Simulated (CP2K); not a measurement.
# GFN2-xTB run of SiN2H6 (SMILES [H][Si]([H])(N)N)

Aim: the energy change on altering one bond length of SiN2H6 at GFN2-xTB, from 2 runs. 

The results are computed with CP2K 2026.2.

2 further runs of the same task are left out: 1 that didn't finish, 1 set aside as unsound or not needed.

### Step 1. Starting point

SiN2H6 has 9 atoms, charge 0, and is taken as a singlet. As SMILES, `[H][Si]([H])(N)N`. The shape is that of a GFN2-xTB optimisation. This is one conformer, not always the lowest.

Bond lengths: Si1–N2 1.732 Å, Si1–N5 1.722 Å, N2–H3 1.008 Å, N2–H4 1.006 Å, N5–H6 1.007 Å, N5–H7 1.007 Å, Si1–H8 1.460 Å, Si1–H9 1.468 Å. Some angles: N2–Si1–N5 112.3°, Si1–N2–H3 119.0°, Si1–N2–H4 118.6°, N2–Si1–H8 104.4°, N2–Si1–H9 115.0°, N5–Si1–H8 107.7°, N5–Si1–H9 103.9°, Si1–N5–H6 118.1°, Si1–N5–H7 119.2°, H3–N2–H4 109.3°.

### Step 2. The energy at GFN2-xTB

Input file molecule.xyz:

```xyz
9

Si    -0.496840     0.073650    -0.354120
N     -0.385810     0.140400     1.373270
H      0.117780    -0.585500     1.858680
H     -1.207750     0.383940     1.900150
N      1.049420    -0.033290    -1.104880
H      1.729080     0.679390    -0.895240
H      1.505870    -0.928870    -1.163330
H     -1.085100     1.355340    -0.730220
H     -1.226650    -1.085070    -0.884310
```

Input file run.inp:

```
&GLOBAL
 PROJECT run
 RUN_TYPE ENERGY
 PRINT_LEVEL MEDIUM
&END GLOBAL

&FORCE_EVAL
 METHOD QS
 &DFT
  &QS
   METHOD XTB
   EPS_DEFAULT 1.0E-10
   &XTB
    GFN_TYPE TBLITE
    &TBLITE
     METHOD GFN2
    &END TBLITE
    CHECK_ATOMIC_CHARGES F
   &END XTB
  &END QS
  &POISSON
   PERIODIC NONE
   POISSON_SOLVER ANALYTIC
  &END POISSON
  &SCF
   SCF_GUESS ATOMIC
   EPS_SCF 1.0E-07
   MAX_SCF 150
   ADDED_MOS 8
   &DIAGONALIZATION
    ALGORITHM STANDARD
   &END DIAGONALIZATION
   &MIXING
    METHOD DIRECT_P_MIXING
    ALPHA 0.4
   &END MIXING
  &END SCF
  &PRINT
   &MOMENTS
    PERIODIC F
    REFERENCE COM
    MAX_MOMENT 1
   &END MOMENTS
   &MO ON
    ENERGIES T
    OCCUPATION_NUMBERS T
    NDIGITS 6
    &EACH
     QS_SCF 0
    &END EACH
    ADD_LAST NUMERIC
   &END MO
   &HIRSHFELD OFF
   &END HIRSHFELD
  &END PRINT
 &END DFT
 &SUBSYS
  &CELL
   ABC 19 18.4 19.1
   PERIODIC NONE
  &END CELL
  &TOPOLOGY
   COORD_FILE_NAME molecule.xyz
   COORD_FILE_FORMAT XYZ
   &CENTER_COORDINATES
   &END CENTER_COORDINATES
  &END TOPOLOGY
 &END SUBSYS
&END FORCE_EVAL
```

Run with:

```
$ OMP_NUM_THREADS=1 cp2k.psmp run.inp > run.out
```

Standard output:

```text
CP2K| version string:                                       CP2K version 2026.2
[...]
 GLOBAL| Method name                                                        CP2K
[...]
 GLOBAL| Run type                                                         ENERGY
[...]
                             - Atoms:                                          9
[...]
                             - Spherical basis functions:                     23
[...]
 Number of electrons:                                                         20
[...]
  *** SCF run converged in    18 steps ***
[...]
  Fermi energy:                                                -0.17579046351362
[...]
 TB_DIPOLE| Moment [Debye]          0.12534817      -0.44735773       0.63542304
 TB_DIPOLE| Derivative [a.u.]       0.00000000       0.00000000       0.00000000
[...]
 ENERGY| Total FORCE_EVAL ( QS ) energy [hartree]            -10.657669569411942
[...]
```

It took 0.47 s on 1 thread of Arm Neoverse N1, shared host; peak memory 0.14 GiB.

### Step 3. The distorted shape, same level

Input file molecule.xyz:

```xyz
9

Si    -0.332433     0.024936    -0.459508
N     -0.221403     0.091686     1.267882
H      0.282187    -0.634214     1.753292
H     -1.207750     0.383940     1.900150
N      1.213827    -0.082004    -1.210268
H      1.893487     0.630676    -1.000628
H      1.670277    -0.977584    -1.268718
H     -0.920693     1.306626    -0.835608
H     -1.062243    -1.133784    -0.989698
```

Input file run.inp:

```
&GLOBAL
   PROJECT_NAME run
   RUN_TYPE ENERGY
   PRINT_LEVEL MEDIUM
&END
&FORCE_EVAL
   METHOD Quickstep
   &DFT
      CHARGE 0
      MULTIPLICITY 1
      &QS
         METHOD XTB
         EPS_DEFAULT 1.0E-10
         &XTB
            GFN_TYPE TBLITE
            &TBLITE
               METHOD GFN2
            &END
            CHECK_ATOMIC_CHARGES F
         &END
      &END
      &POISSON
         PERIODIC NONE
         POISSON_SOLVER ANALYTIC
      &END
      &SCF
         SCF_GUESS ATOMIC
         EPS_SCF 1.0E-07
         MAX_SCF 150
         ADDED_MOS 8
         &DIAGONALIZATION
            ALGORITHM STANDARD
         &END
         &MIXING
            METHOD DIRECT_P_MIXING
            ALPHA 0.4
         &END
      &END
      &PRINT
         &MOMENTS
            PERIODIC F
            REFERENCE COM
            MAX_MOMENT 1
         &END
         &MO ON
            ENERGIES T
            OCCUPATION_NUMBERS T
            NDIGITS 6
            &EACH
               QS_SCF 0
            &END
            ADD_LAST NUMERIC
         &END
         &HIRSHFELD OFF
         &END
      &END
   &END
   &SUBSYS
      &CELL
         ABC [angstrom] 19.1 18.4 19.2
         PERIODIC NONE
      &END
      &TOPOLOGY
         COORD_FILE_NAME molecule.xyz
         COORD_FILE_FORMAT XYZ
         &CENTER_COORDINATES
         &END
      &END
   &END
&END
```

Run with:

```
$ OMP_NUM_THREADS=1 cp2k.psmp run.inp > run.out
```

Standard output:

```text
CP2K| version string:                                       CP2K version 2026.2
[...]
 GLOBAL| Method name                                                        CP2K
[...]
 GLOBAL| Run type                                                         ENERGY
[...]
                             - Atoms:                                          9
[...]
                             - Spherical basis functions:                     23
[...]
 Number of electrons:                                                         20
[...]
  *** SCF run converged in    18 steps ***
[...]
  Fermi energy:                                                -0.18167721107651
[...]
 TB_DIPOLE| Moment [Debye]          0.17096561      -0.46030129       0.67685248
 TB_DIPOLE| Derivative [a.u.]       0.00000000       0.00000000       0.00000000
[...]
 ENERGY| Total FORCE_EVAL ( QS ) energy [hartree]            -10.637785417245817
[...]
```

Wall time 0.46 s (1 thread of Arm Neoverse N1, shared host); peak memory 0.14 GiB.

### Step 4. What came out

Level: GFN2-xTB.

| quantity | value |
| --- | --- |
| first shape: total energy | -10.65767 Eh |
| first shape: dipole moment (from atomic charges alone) | 0.79 D |
| first shape: HOMO energy | -10.15 eV |
| first shape: LUMO energy | -3.89 eV |
| first shape: HOMO–LUMO gap | 6.27 eV |
| distorted shape: total energy | -10.63779 Eh |
| distorted shape: dipole moment (from atomic charges alone) | 0.84 D |
| distorted shape: HOMO energy | -10.17 eV |
| distorted shape: LUMO energy | -4.05 eV |
| distorted shape: HOMO–LUMO gap | 6.12 eV |
| energy change with the N2–H4 bond stretched from 1.006 to 1.207 Å | 0.541 eV |

**Reading.** With the N2–H4 bond stretched from 1.006 to 1.207 Å the energy rises by 0.54 eV (52.2 kJ/mol). The dipole (first shape) comes from point charges on the atoms alone, without atomic dipoles, so it is partial. The dipole (distorted shape) comes from point charges on the atoms alone, without atomic dipoles, so it is partial.
